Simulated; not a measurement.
# Interlayer binding energy of 1T (CdI2-type) SnSe2 at several levels of theory

No measured value is used here.

| level (code) | value (meV/Å²) | cell (Å³/atom) |
|---|---|---|
| LDA | 13.6 | 24.53 |
| PBE | 0.9 | 30.31 |
| PBEsol | 4.7 | 25.89 |
| rVV10 | 23.7 | 27.01 |
| r²SCAN | 4.3 | 27.80 |
| r²SCAN+rVV10 | 17.0 | 26.33 |
| PBE0-D3(BJ) | 25.2 | 25.57 |

LDA, PBE, PBEsol, r²SCAN: the cell comes from a level without a dispersion term, which matters for the spacing of layers, chains or molecules. Values are at the level's own equilibrium cell; PBE0-D3(BJ) at the PBE-D3(BJ) cell. The program's density-functional and Hartree–Fock values are scalar-relativistic unless marked +SOC, with PAW data made under PBE.

The program is a quantum-chemistry and plane-wave code.
